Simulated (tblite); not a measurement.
Compound: C5H4S.
Numbering: `[CH:1]#[C:2]/[CH:3]=[CH:4]/[CH:5]=[S:6]` (hydrogens: H7 on C1; H8 on C3; H9 on C4; H10 on C5)

Computed with GFN2-xTB (tblite), gas phase: Langevin dynamics at 400 K from the optimised GFN2-xTB geometry, time step 0.5 fs, friction 0.01 fs⁻¹, 2000 steps.

Start geometry:
```
atom  x, y, z in Å
C1      2.833   -0.168   -0.101
C2      1.641   -0.334   -0.133
C3      0.259   -0.537   -0.174
C4     -0.642    0.422    0.141
C5     -2.041    0.201    0.094
S6     -3.148    1.342    0.469
H7      3.872   -0.020   -0.072
H8     -0.073   -1.522   -0.480
H9     -0.307    1.405    0.444
H10    -2.386   -0.785   -0.209
```

The statistics below take the 31 frames saved every 25 fs from 250 to 1000 fs; their kinetic temperature (all 3N coordinates) averages 415 K.

**Question.** Give the mean, spread and extremes of the bond lengths.

**Answer.** 
```
  bond  start (Å)  mean (Å)  standard deviation (Å)  shortest (Å)  longest (Å)
 C1≡C2      1.204     1.207                   0.016         1.179        1.243
 C2–C3      1.398     1.397                   0.030         1.335        1.451
 C3=C4      1.352     1.358                   0.020         1.322        1.418
 C4–C5      1.417     1.440                   0.045         1.356        1.550
 C5=S6      1.634     1.623                   0.032         1.557        1.699
 C1–H7      1.049     1.052                   0.018         1.016        1.087
 C3–H8      1.084     1.090                   0.024         1.047        1.141
 C4–H9      1.082     1.089                   0.034         1.017        1.156
C5–H10      1.087     1.090                   0.028         1.033        1.146
```

**Question.** Give the same statistics for bond angles, one of each kind among heavy atoms.

**Answer.** 
```
   angle  start (°)  mean (°)  standard deviation (°)  smallest (°)  largest (°)
C1–C2–C3      179.6     169.1                     5.9         158.0        179.1
C2–C3–C4      123.3     122.8                     4.4         111.4        131.1
C3–C4–C5      122.6     122.7                     4.4         108.3        131.6
C4–C5–S6      123.5     123.1                     3.5         117.6        131.3
```

**Question.** How far does each atom move about its mean position (frames aligned on the start, all atoms weighted alike), and what rms force does it feel?

**Answer.** 
```tsv
atom	rms displacement (Å)	rms force (eV/Å)
C1	0.15	1.58
C2	0.15	1.95
C3	0.14	2.07
C4	0.15	2.11
C5	0.10	2.23
S6	0.28	1.34
H7	0.23	0.78
H8	0.21	0.91
H9	0.23	1.22
H10	0.24	1.03
```

The displacements run from 0.10 to 0.28 Å, the largest at S6.

**Question.** Follow the torsion C3–C4–C5–S6 through every second one of these frames.

**Answer.** 
```
t (fs)  C3–C4–C5–S6 (°)
   250             -158
   300             -154
   350              180
   400              166
   450             -174
   500              180
   550             -176
   600             -163
   650             -165
   700              171
   750              164
   800              163
   850              161
   900             -158
   950             -138
  1000             -161
```

Largest departure from the start value over all these frames: C3–C4–C5–S6 42° (start 180°).

**Question.** How widely does the potential energy scatter, against a harmonic estimate?

**Answer.** Mean 0.45 eV above the start, standard deviation 0.086 eV, range 0.26 to 0.61 eV. For 24 classical harmonic modes at 400 K the canonical values are 24kT/2 = 0.41 eV and kT·√(24/2) = 0.119 eV.

The run is classical and short, so these are rough statistics of one trajectory.

What follows is the cost of the whole dynamics run. Hardware: AMD EPYC 9B45, one thread (shared host). Cost: 4.9 s wall, 0.18 GiB resident at most.
